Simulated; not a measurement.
Volume per atom (Å³) in related cells

A. SiC (3C, zinc blende, F-43m)
B. GaN (wurtzite, P6₃mc)

Plane-wave PAW calculations with the program, its default PAW set. Each column's cells are at rest at that level; cells on a host keep its relaxed lattice. No structure search was made; lower ones may exist.

```csv
system,PBE
A,10.50
B,11.76
```

With PBE the value of B exceeds that of A by 1.26 Å³.
